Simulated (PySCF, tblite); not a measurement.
# C3H8O2: deprotonation, NMR shifts, part 2 of 4

tblite 0.8.0 and PySCF 2.14.0. Atoms count from 0. The steps go on from the part before.

## 11. Single point (C₃H₇O₂−, COCC[O-], multiplicity 1): wB97X-D3(BJ)/ma-def2-TZVP

Geometry: PBE0-D3(BJ)/ma-def2-SVP.

The job: settings as JSON, then the geometry in Å.

```
{"job": {"kind": "sp", "xc": "wB97X", "basis": "ma-def2-TZVP", "d3": "d3bj", "grid": 2}, "charge": -1, "multiplicity": 1}
C      1.927804    -0.303419     0.517628
O      0.568754    -0.223022     0.733410
C     -0.185430    -0.036333    -0.458122
C     -1.705377     0.017895    -0.211799
O     -2.391088     0.202201    -1.333676
H      2.202876    -1.159794    -0.137694
H      2.435199    -0.437431     1.488992
H      2.335677     0.614943     0.038940
H      0.123932     0.910565    -0.950001
H      0.031674    -0.861750    -1.168947
H     -1.937926    -0.942672     0.359484
H     -1.834803     0.823456     0.586523
```

Standard output:

```text
coarse grid: 9776 points
cycle   1  E = -268.9151324377  dE =  6.184e-01  |g| = 1.060e+00  |ddm| = 2.287e+00
cycle   2  E = -264.1827661871  dE =  4.732e+00  |g| = 2.837e+00  |ddm| = 9.263e+02
cycle   3  E = -269.0093025576  dE = -4.827e+00  |g| = 7.533e-01  |ddm| = 9.262e+02
cycle   4  E = -269.1052993295  dE = -9.600e-02  |g| = 3.896e-01  |ddm| = 3.778e-01
cycle   5  E = -269.1424307407  dE = -3.713e-02  |g| = 1.468e-01  |ddm| = 4.520e-01
cycle   6  E = -269.1473866340  dE = -4.956e-03  |g| = 3.759e-02  |ddm| = 2.380e-01
cycle   7  E = -269.1477656950  dE = -3.791e-04  |g| = 8.379e-03  |ddm| = 8.893e-02
cycle   8  E = -269.1477909931  dE = -2.530e-05  |g| = 3.992e-03  |ddm| = 4.102e-02
cycle   9  E = -269.1477953510  dE = -4.358e-06  |g| = 1.531e-03  |ddm| = 1.686e-02
final grid: 93648 points
cycle  10  E = -269.1442773490  dE = -4.357e-05  |g| = 8.060e-03  |ddm| = 4.037e-02
cycle  11  E = -269.1442734511  dE =  3.898e-06  |g| = 9.464e-03  |ddm| = 1.503e-02
cycle  12  E = -269.1442876886  dE = -1.424e-05  |g| = 6.119e-04  |ddm| = 7.401e-03
cycle  13  E = -269.1442877488  dE = -6.021e-08  |g| = 3.423e-04  |ddm| = 1.603e-03
cycle  14  E = -269.1442877723  dE = -2.353e-08  |g| = 7.989e-05  |ddm| = 7.033e-04
cycle  15  E = -269.1442877745  dE = -2.194e-09  |g| = 2.353e-05  |ddm| = 3.621e-04
converged SCF energy = -269.1442877745
```

It took 19 s on 1 thread of Intel Xeon Platinum 8488C, shared host; peak memory 0.72 GiB.

## 12. Single point (C₃H₈O₂): wB97X-D3(BJ)/ma-def2-TZVP in ethanol

Geometry: PBE0-D3(BJ)/ma-def2-SVP.

The job: settings as JSON, then the geometry in Å.

```
{"job": {"kind": "sp", "xc": "wB97X", "basis": "ma-def2-TZVP", "d3": "d3bj", "grid": 2, "solvent": "ethanol"}, "charge": 0, "multiplicity": 1}
C      1.826567     0.301391     0.649629
O      0.436115     0.175065     0.672993
C     -0.107383    -0.427429    -0.471303
C     -1.611997    -0.346046    -0.356784
O     -2.057190     0.979353    -0.270451
H      2.324647    -0.684226     0.573705
H      2.136827     0.779740     1.588401
H      2.164432     0.927492    -0.198433
H      0.231183     0.107528    -1.381564
H      0.215100    -1.485276    -0.555207
H     -2.073527    -0.794076    -1.250158
H     -1.938919    -0.937686     0.520901
H     -1.549981     1.399748     0.434610
```

Standard output:

```text
final grid: 99016 points
cycle   1  E = -269.7700654873  dE = -7.457e-04  |g| = 1.868e-02  |ddm| = 1.653e-01
cycle   2  E = -269.7701274785  dE = -6.199e-05  |g| = 1.772e-02  |ddm| = 4.548e-02
cycle   3  E = -269.7701788589  dE = -5.138e-05  |g| = 2.573e-03  |ddm| = 1.203e-02
cycle   4  E = -269.7701835405  dE = -4.682e-06  |g| = 8.848e-04  |ddm| = 1.230e-02
cycle   5  E = -269.7701838688  dE = -3.282e-07  |g| = 2.621e-04  |ddm| = 2.467e-03
cycle   6  E = -269.7701838914  dE = -2.266e-08  |g| = 8.018e-05  |ddm| = 4.470e-04
cycle   7  E = -269.7701838935  dE = -2.042e-09  |g| = 3.867e-05  |ddm| = 1.732e-04
converged SCF energy = -269.7701838935
```

Run time: 19 s. Hardware: 1 thread of Intel Xeon Platinum 8488C, shared host; peak memory 0.82 GiB.

## 13. Single point (C₃H₇O₂−, COCC[O-], multiplicity 1): wB97X-D3(BJ)/ma-def2-TZVP in ethanol

Geometry: PBE0-D3(BJ)/ma-def2-SVP.

The job: settings as JSON, then the geometry in Å.

```
{"job": {"kind": "sp", "xc": "wB97X", "basis": "ma-def2-TZVP", "d3": "d3bj", "grid": 2, "solvent": "ethanol"}, "charge": -1, "multiplicity": 1}
C      1.927804    -0.303419     0.517628
O      0.568754    -0.223022     0.733410
C     -0.185430    -0.036333    -0.458122
C     -1.705377     0.017895    -0.211799
O     -2.391088     0.202201    -1.333676
H      2.202876    -1.159794    -0.137694
H      2.435199    -0.437431     1.488992
H      2.335677     0.614943     0.038940
H      0.123932     0.910565    -0.950001
H      0.031674    -0.861750    -1.168947
H     -1.937926    -0.942672     0.359484
H     -1.834803     0.823456     0.586523
```

Standard output:

```text
final grid: 93648 points
cycle   1  E = -269.2516513600  dE = -5.193e-03  |g| = 5.106e-02  |ddm| = 6.530e-01
cycle   2  E = -269.2520674750  dE = -4.161e-04  |g| = 5.421e-02  |ddm| = 1.918e-01
cycle   3  E = -269.2525753288  dE = -5.079e-04  |g| = 8.054e-03  |ddm| = 5.051e-02
cycle   4  E = -269.2526208019  dE = -4.547e-05  |g| = 4.398e-03  |ddm| = 5.695e-02
cycle   5  E = -269.2526275392  dE = -6.737e-06  |g| = 8.073e-04  |ddm| = 1.436e-02
cycle   6  E = -269.2526280016  dE = -4.624e-07  |g| = 4.535e-04  |ddm| = 3.079e-03
cycle   7  E = -269.2526280952  dE = -9.366e-08  |g| = 1.620e-04  |ddm| = 1.337e-03
cycle   8  E = -269.2526281157  dE = -2.052e-08  |g| = 3.769e-05  |ddm| = 8.718e-04
cycle   9  E = -269.2526281174  dE = -1.653e-09  |g| = 1.599e-05  |ddm| = 2.674e-04
converged SCF energy = -269.2526281174
```

It took 20 s on 1 thread of Intel Xeon Platinum 8488C, shared host; peak memory 0.81 GiB.

## 14. Relaxing the molecule with GFN2-xTB

This step treats C3H7O2−, `CO[CH-]CO`.

The job: settings as JSON, then the geometry in Å.

```
{"job": {"kind": "relax", "xc": "GFN2-xTB", "basis": "xTB"}, "charge": -1, "multiplicity": 1}
C      1.842800     0.295300     0.644300
O      0.425400     0.183700     0.650000
C     -0.089900    -0.435000    -0.468100
C     -1.614500    -0.331400    -0.377400
O     -2.060400     0.975500    -0.259100
H      2.313600    -0.686000     0.564900
H      2.137200     0.785600     1.577400
H      2.175900     0.936500    -0.193400
H      0.224100    -1.492100    -0.556400
H     -2.082900    -0.796800    -1.244900
H     -1.945800    -0.941700     0.514000
H     -1.558400     1.393000     0.434500
```

Standard output:

```text
step      E/eV     max force
  0    -494.93362    5.548
  1    -495.48150    1.611
  2    -495.53422    0.800
  3    -495.56268    0.331
  4    -495.57117    0.293
  5    -495.58162    0.249
  6    -495.58608    0.250
  7    -495.59284    0.305
  8    -495.59875    0.233
  9    -495.60362    0.217
 10    -495.60681    0.182
 11    -495.60990    0.173
 12    -495.61396    0.191
 13    -495.61869    0.229
 14    -495.62287    0.196
 15    -495.62561    0.153
 16    -495.62737    0.171
 17    -495.62852    0.150
 18    -495.62974    0.099
 19    -495.63047    0.056
 20    -495.63075    0.043
 21    -495.63092    0.033
 22    -495.63112    0.051
 23    -495.63132    0.054
 24    -495.63154    0.040
 25    -495.63176    0.054
 26    -495.63203    0.062
 27    -495.63239    0.064
 28    -495.63280    0.069
 29    -495.63315    0.047
 30    -495.63337    0.034
 31    -495.63353    0.032
 32    -495.63366    0.032
 33    -495.63375    0.021
 34    -495.63380    0.016
 35    -495.63383    0.013
 36    -495.63386    0.019
 37    -495.63390    0.021
 38    -495.63394    0.018
 39    -495.63399    0.026
 40    -495.63408    0.038
 41    -495.63421    0.044
 42    -495.63438    0.037
 43    -495.63453    0.036
 44    -495.63466    0.034
 45    -495.63478    0.027
 46    -495.63487    0.026
 47    -495.63493    0.025
 48    -495.63498    0.020
 49    -495.63502    0.016
 50    -495.63505    0.013
 51    -495.63507    0.013
 52    -495.63509    0.011
 53    -495.63511    0.012
 54    -495.63513    0.015
 55    -495.63517    0.019
 56    -495.63523    0.022
 57    -495.63532    0.024
 58    -495.63543    0.029
 59    -495.63554    0.026
 60    -495.63563    0.020
 61    -495.63569    0.018
 62    -495.63574    0.016
 63    -495.63578    0.013
 64    -495.63582    0.018
 65    -495.63586    0.021
 66    -495.63591    0.024
 67    -495.63597    0.026
 68    -495.63603    0.017
 69    -495.63608    0.012
 70    -495.63611    0.011
 71    -495.63612    0.010
 72    -495.63614    0.007
```

Step by step: (not every step is listed)

| step | energy from step 0 (eV) | largest force (eV/Å) |
| --- | --- | --- |
| 0 | 0.0000 | 5.5476 |
| 1 | -0.5479 | 1.6111 |
| 2 | -0.6006 | 0.8005 |
| 3 | -0.6291 | 0.3308 |
| 4 | -0.6375 | 0.2932 |
| 5 | -0.6480 | 0.2490 |
| 6 | -0.6525 | 0.2504 |
| 7 | -0.6592 | 0.3046 |
| 8 | -0.6651 | 0.2326 |
| 13 | -0.6851 | 0.2288 |
| 18 | -0.6961 | 0.0993 |
| 23 | -0.6977 | 0.0542 |
| 28 | -0.6992 | 0.0687 |
| 33 | -0.7001 | 0.0211 |
| 38 | -0.7003 | 0.0185 |
| 43 | -0.7009 | 0.0362 |
| 48 | -0.7014 | 0.0195 |
| 53 | -0.7015 | 0.0120 |
| 58 | -0.7018 | 0.0287 |
| 63 | -0.7022 | 0.0133 |
| 67 | -0.7023 | 0.0258 |
| 68 | -0.7024 | 0.0171 |
| 69 | -0.7025 | 0.0120 |
| 70 | -0.7025 | 0.0112 |
| 71 | -0.7025 | 0.0105 |
| 72 | -0.7025 | 0.0068 |

Distances of close pairs at the start and the end, largest changes first:

```
  bond  before (Å)  after (Å)  change (Å)
 O1–C2       1.378      1.542      +0.164
 C0–O1       1.422      1.368      -0.054
 C3–O4       1.386      1.438      +0.052
 C2–H8       1.106      1.135      +0.028
 C0–H5       1.091      1.109      +0.018
 C2–C3       1.531      1.516      -0.015
O4–H11       0.953      0.965      +0.013
 C3–H9       1.090      1.100      +0.010
```

The final coordinates are the input of the step that follows.

## 15. Infrared spectrum with GFN2-xTB

The job: settings as JSON, then the geometry in Å.

```
{"job": {"kind": "ir", "xc": "GFN2-xTB", "basis": "xTB"}, "charge": -1, "multiplicity": 1}
C      1.791293     0.303077     0.695919
O      0.457238     0.024102     0.808743
C     -0.112897    -0.390230    -0.562979
C     -1.609633    -0.379547    -0.323008
O     -2.088283     0.972066    -0.220658
H      2.392654    -0.597829     0.456526
H      2.150642     0.703363     1.657014
H      2.003395     1.045340    -0.097565
H      0.172910    -1.485186    -0.645489
H     -2.126274    -0.836567    -1.180126
H     -1.960848    -0.907027     0.601143
H     -1.303109     1.435116     0.096329
```

Standard output:

```text
mode    cm-1     km/mol
  1      41.2      4.75
  2      65.1      6.63
  3     164.0      2.63
  4     245.5      2.56
  5     317.0    111.54
  6     364.2     29.94
  7     500.0     20.58
  8     747.0     56.01
  9     911.0     75.63
 10     959.6     53.30
 11    1026.7     44.91
 12    1094.8     71.36
 13    1104.0     90.61
 14    1154.4      3.89
 15    1163.2     12.50
 16    1196.3     43.32
 17    1248.2     46.24
 18    1293.0      6.14
 19    1337.3    148.78
 20    1416.3     33.49
 21    1474.9     25.63
 22    1482.4      6.53
 23    1529.9      4.69
 24    2453.1    488.20
 25    2560.5    386.27
 26    2711.7    197.28
 27    2774.7    181.71
 28    2852.6    232.57
 29    2869.8    156.20
 30    3525.4     26.71
ZPE 242.746  H(298)-E 263.493  G(298)-E 163.527 kJ/mol  S 335.29 J/(mol K)
```

Which atoms move in the most intense modes:

```
cm⁻¹  km/mol                                 atoms
 317   111.5                     H11 59 %, O4 10 %
1337   148.8  H9 33 %, H11 20 %, H10 20 %, C3 19 %
2453   488.2                               H8 88 %
2560   386.3                              H10 88 %
2712   197.3                      H5 60 %, H7 31 %
2775   181.7                      H7 60 %, H5 30 %
2853   232.6                               H6 88 %
2870   156.2                               H9 92 %
```

## 16. Geometry optimisation at PBE0-D3(BJ)/ma-def2-SVP

This step treats C₃H₇O₂−, `CO[CH-]CO`.

Settings changed since step 15:

```diff
@@ -1,2 +1,2 @@
-{"job": {"kind": "ir", "xc": "GFN2-xTB", "basis": "xTB"}, "charge": -1, "multiplicity": 1}
+{"job": {"xc": "PBE0", "basis": "ma-def2-SVP", "d3": "d3bj", "grid": 1, "kind": "geom"}, "charge": -1, "multiplicity": 1}
 C      1.791293     0.303077     0.695919
```

Standard output:

```text
step   0  E = -268.41201059  max force = 0.023233
step   1  E = -268.41640365  max force = 0.012245
step   2  E = -268.41769571  max force = 0.008526
step   3  E = -268.42154235  max force = 0.007311
step   4  E = -268.42192320  max force = 0.008941
step   5  E = -268.42238835  max force = 0.003119
step   6  E = -268.42248821  max force = 0.001213
step   7  E = -268.42253228  max force = 0.001088
step   8  E = -268.42255009  max force = 0.001057
step   9  E = -268.42255875  max force = 0.001182
step  10  E = -268.42256719  max force = 0.001174
step  11  E = -268.42260811  max force = 0.001103
step  12  E = -268.42264241  max force = 0.001033
step  13  E = -268.42265014  max force = 0.001238
step  14  E = -268.42269584  max force = 0.001337
step  15  E = -268.42271977  max force = 0.001420
step  16  E = -268.42274613  max force = 0.001147
step  17  E = -268.42273713  max force = 0.000583
step  18  E = -268.42274608  max force = 0.000390
optimisation converged
```

Wall time 1.8 min (1 thread of Intel Xeon Platinum 8488C, shared host); peak memory 0.55 GiB.

Step by step:

```
step  energy from step 0 (eV)  largest force component (eV/Å)
   0                   0.0000                          1.1947
   1                  -0.1195                          0.6297
   2                  -0.1547                          0.4384
   3                  -0.2594                          0.3759
   4                  -0.2697                          0.4598
   5                  -0.2824                          0.1604
   6                  -0.2851                          0.0624
   7                  -0.2863                          0.0559
   8                  -0.2868                          0.0544
   9                  -0.2870                          0.0608
  10                  -0.2873                          0.0604
  11                  -0.2884                          0.0567
  12                  -0.2893                          0.0531
  13                  -0.2895                          0.0637
  14                  -0.2908                          0.0688
  15                  -0.2914                          0.0730
  16                  -0.2921                          0.0590
  17                  -0.2919                          0.0300
  18                  -0.2921                          0.0201
```

Close pairs (by a distance rule), those that changed most:

| bond | before (Å) | after (Å) | change (Å) |
| --- | --- | --- | --- |
| O1–C2 | 1.542 | 1.443 | -0.099 |
| C2–C3 | 1.516 | 1.485 | -0.031 |
| C2–H8 | 1.135 | 1.106 | -0.029 |
| C0–O1 | 1.368 | 1.383 | +0.016 |
| C3–H9 | 1.100 | 1.112 | +0.012 |
| C3–O4 | 1.438 | 1.449 | +0.012 |
| O4–H11 | 0.965 | 0.973 | +0.008 |
| C0–H6 | 1.101 | 1.109 | +0.008 |

The next job starts from the end point, and lists it.

| at the end point | value |
| --- | --- |
| point group (found at 0.08 Å tolerance) | C1 |
| rotational constants (GHz, main isotopes) | 9.797, 3.201, 2.659 |

## 17. Harmonic vibrations (C3H7O2−, CO[CH-]CO, multiplicity 1): PBE0-D3(BJ)/ma-def2-SVP

The job: settings as JSON, then the geometry in Å.

```
{"job": {"xc": "PBE0", "basis": "ma-def2-SVP", "d3": "d3bj", "grid": 2, "kind": "hessian"}, "charge": -1, "multiplicity": 1}
C      1.566713     0.338579     0.873839
O      0.738611    -0.758419     0.719194
C     -0.063708    -0.740928    -0.480439
C     -1.453517    -0.286156    -0.224328
O     -1.618872     1.139480    -0.425997
H      2.186696     0.511807    -0.031957
H      2.231805     0.155885     1.742250
H      1.005988     1.277804     1.066624
H     -0.047730    -1.773617    -0.874959
H     -2.138753    -0.821581    -0.917377
H     -1.810797    -0.470842     0.816473
H     -0.832672     1.310834    -0.973813
```

Standard output:

```text
coarse grid: 9776 points
cycle   1  E = -268.2165331133  dE =  4.375e-01  |g| = 7.976e-01  |ddm| = 3.577e+00
cycle   2  E = -267.8378887330  dE =  3.786e-01  |g| = 1.494e+00  |ddm| = 8.319e+00
cycle   3  E = -268.3674260750  dE = -5.295e-01  |g| = 1.397e-01  |ddm| = 7.477e+00
cycle   4  E = -268.3699839834  dE = -2.558e-03  |g| = 1.000e-01  |ddm| = 4.912e-01
cycle   5  E = -268.3721946344  dE = -2.211e-03  |g| = 1.256e-02  |ddm| = 2.452e-01
cycle   6  E = -268.3722297182  dE = -3.508e-05  |g| = 3.386e-03  |ddm| = 7.691e-02
cycle   7  E = -268.3722329610  dE = -3.243e-06  |g| = 8.483e-04  |ddm| = 1.716e-02
final grid: 93648 points
cycle   8  E = -268.4227430921  dE = -1.680e-05  |g| = 1.219e-02  |ddm| = 1.763e-01
cycle   9  E = -268.4227027696  dE =  4.032e-05  |g| = 1.902e-02  |ddm| = 3.953e-02
cycle  10  E = -268.4227724381  dE = -6.967e-05  |g| = 1.214e-03  |ddm| = 2.039e-02
cycle  11  E = -268.4227727958  dE = -3.577e-07  |g| = 1.911e-04  |ddm| = 2.782e-03
cycle  12  E = -268.4227728043  dE = -8.428e-09  |g| = 9.358e-05  |ddm| = 2.684e-03
cycle  13  E = -268.4227728061  dE = -1.881e-09  |g| = 4.609e-05  |ddm| = 7.824e-04
cycle  14  E = -268.4227728066  dE = -5.130e-10  |g| = 4.427e-06  |ddm| = 4.474e-04
cycle  15  E = -268.4227728067  dE = -7.958e-12  |g| = 1.499e-06  |ddm| = 7.948e-05
converged SCF energy = -268.4227728067

mode    cm-1
  1      44.6
  2     129.6
  3     185.2
  4     367.1
  5     439.8
  6     454.1
  7     571.6
  8     718.9
  9     813.6
 10     955.4
 11    1035.2
 12    1088.3
 13    1166.0
 14    1172.2
 15    1188.5
 16    1203.7
 17    1272.5
 18    1337.7
 19    1378.3
 20    1416.1
 21    1441.1
 22    1452.3
 23    1482.8
 24    2906.4
 25    2941.2
 26    2971.3
 27    3006.4
 28    3035.7
 29    3045.1
 30    3670.4
ZPE 256.546  H(298)-E 275.837  G(298)-E 178.849 kJ/mol  S 325.30 J/(mol K)
```

Run time: 4.5 min. Hardware: 1 thread of Intel Xeon Platinum 8488C, shared host; peak memory 1.8 GiB.

Zero-point energy 256.55 kJ/mol (xTB gave 242.75).

## 18. Single point (C3H7O2−, CO[CH-]CO, multiplicity 1): wB97X-D3(BJ)/ma-def2-TZVP

Geometry: PBE0-D3(BJ)/ma-def2-SVP.

Settings changed since step 17:

```diff
@@ -1,2 +1,2 @@
-{"job": {"xc": "PBE0", "basis": "ma-def2-SVP", "d3": "d3bj", "grid": 2, "kind": "hessian"}, "charge": -1, "multiplicity": 1}
+{"job": {"kind": "sp", "xc": "wB97X", "basis": "ma-def2-TZVP", "d3": "d3bj", "grid": 2}, "charge": -1, "multiplicity": 1}
 C      1.566713     0.338579     0.873839
```

Standard output:

```text
coarse grid: 9776 points
cycle   1  E = -268.9546705948  dE =  5.383e-01  |g| = 8.506e-01  |ddm| = 2.397e+00
cycle   2  E = -268.9382310126  dE =  1.644e-02  |g| = 1.002e+00  |ddm| = 1.752e+00
cycle   3  E = -269.1091683829  dE = -1.709e-01  |g| = 5.918e-02  |ddm| = 8.656e-01
cycle   4  E = -269.1100390026  dE = -8.706e-04  |g| = 3.374e-02  |ddm| = 1.987e-01
cycle   5  E = -269.1103557650  dE = -3.168e-04  |g| = 1.222e-02  |ddm| = 9.461e-02
cycle   6  E = -269.1104263181  dE = -7.055e-05  |g| = 3.430e-03  |ddm| = 6.832e-02
cycle   7  E = -269.1104407239  dE = -1.441e-05  |g| = 2.061e-03  |ddm| = 3.257e-02
cycle   8  E = -269.1104448896  dE = -4.166e-06  |g| = 8.744e-04  |ddm| = 1.763e-02
final grid: 93648 points
cycle   9  E = -269.1070472230  dE = -4.813e-05  |g| = 6.918e-03  |ddm| = 7.240e-02
cycle  10  E = -269.1070457554  dE =  1.468e-06  |g| = 7.682e-03  |ddm| = 2.161e-02
cycle  11  E = -269.1070550382  dE = -9.283e-06  |g| = 4.171e-04  |ddm| = 6.533e-03
cycle  12  E = -269.1070551195  dE = -8.130e-08  |g| = 2.017e-04  |ddm| = 6.912e-03
cycle  13  E = -269.1070551411  dE = -2.161e-08  |g| = 6.455e-05  |ddm| = 3.042e-03
cycle  14  E = -269.1070551485  dE = -7.383e-09  |g| = 2.824e-05  |ddm| = 2.813e-03
converged SCF energy = -269.1070551485
```

Run time: 20 s. Hardware: 1 thread of Intel Xeon Platinum 8488C, shared host; peak memory 0.7 GiB.

## 19. Single point (C₃H₇O₂ radical): wB97X-D3(BJ)/ma-def2-TZVP

Geometry: PBE0-D3(BJ)/ma-def2-SVP, that of another charge or spin state.

Settings changed since step 18:

```diff
@@ -1,2 +1,2 @@
-{"job": {"kind": "sp", "xc": "wB97X", "basis": "ma-def2-TZVP", "d3": "d3bj", "grid": 2}, "charge": -1, "multiplicity": 1}
+{"job": {"kind": "sp", "xc": "wB97X", "basis": "ma-def2-TZVP", "d3": "d3bj", "grid": 2}, "charge": 0, "multiplicity": 2}
 C      1.566713     0.338579     0.873839
```

Standard output:

```text
final grid: 93648 points
cycle   1  E = -269.0391330356  dE = -3.715e-02  |g| = 2.402e-01  |ddm| = 6.964e-01
cycle   2  E = -269.0520738353  dE = -1.294e-02  |g| = 1.758e-01  |ddm| = 2.922e-01
cycle   3  E = -269.0663254512  dE = -1.425e-02  |g| = 2.403e-02  |ddm| = 1.364e-01
cycle   4  E = -269.0666012358  dE = -2.758e-04  |g| = 9.235e-03  |ddm| = 2.773e-02
cycle   5  E = -269.0667117304  dE = -1.105e-04  |g| = 2.706e-03  |ddm| = 3.491e-02
cycle   6  E = -269.0667248690  dE = -1.314e-05  |g| = 1.293e-03  |ddm| = 1.214e-02
cycle   7  E = -269.0667273268  dE = -2.458e-06  |g| = 5.479e-04  |ddm| = 4.979e-03
cycle   8  E = -269.0667277828  dE = -4.561e-07  |g| = 3.219e-04  |ddm| = 1.421e-03
cycle   9  E = -269.0667279421  dE = -1.592e-07  |g| = 1.200e-04  |ddm| = 6.558e-04
cycle  10  E = -269.0667279882  dE = -4.609e-08  |g| = 6.091e-05  |ddm| = 3.897e-04
cycle  11  E = -269.0667280043  dE = -1.614e-08  |g| = 2.030e-05  |ddm| = 3.537e-04
cycle  12  E = -269.0667280062  dE = -1.852e-09  |g| = 9.843e-06  |ddm| = 8.096e-05
converged SCF energy = -269.0667280062
```

Wall time 33 s (1 thread of Intel Xeon Platinum 8488C, shared host); peak memory 0.82 GiB.

## 20. Single point (C₃H₇O₂−, CO[CH-]CO, multiplicity 1): wB97X-D3(BJ)/ma-def2-TZVP in ethanol

Geometry: PBE0-D3(BJ)/ma-def2-SVP.

Settings changed since step 19:

```diff
@@ -1,2 +1,2 @@
-{"job": {"kind": "sp", "xc": "wB97X", "basis": "ma-def2-TZVP", "d3": "d3bj", "grid": 2}, "charge": 0, "multiplicity": 2}
+{"job": {"kind": "sp", "xc": "wB97X", "basis": "ma-def2-TZVP", "d3": "d3bj", "grid": 2, "solvent": "ethanol"}, "charge": -1, "multiplicity": 1}
 C      1.566713     0.338579     0.873839
```

Standard output:

```text
final grid: 93648 points
cycle   1  E = -269.1980355092  dE = -3.086e-03  |g| = 3.740e-02  |ddm| = 9.356e-01
cycle   2  E = -269.1984168682  dE = -3.814e-04  |g| = 3.011e-02  |ddm| = 3.945e-01
cycle   3  E = -269.1986355363  dE = -2.187e-04  |g| = 6.053e-03  |ddm| = 7.525e-02
cycle   4  E = -269.1986625889  dE = -2.705e-05  |g| = 3.685e-03  |ddm| = 1.174e-01
cycle   5  E = -269.1986673483  dE = -4.759e-06  |g| = 6.277e-04  |ddm| = 3.930e-02
cycle   6  E = -269.1986676981  dE = -3.499e-07  |g| = 2.737e-04  |ddm| = 6.736e-03
cycle   7  E = -269.1986677629  dE = -6.476e-08  |g| = 8.899e-05  |ddm| = 1.978e-03
cycle   8  E = -269.1986677748  dE = -1.195e-08  |g| = 2.288e-05  |ddm| = 1.114e-03
cycle   9  E = -269.1986677758  dE = -9.630e-10  |g| = 8.713e-06  |ddm| = 3.910e-04
converged SCF energy = -269.1986677758
```

Wall time 16 s (1 thread of Intel Xeon Platinum 8488C, shared host); peak memory 0.82 GiB.

(Part 2 of 4 ends here.)
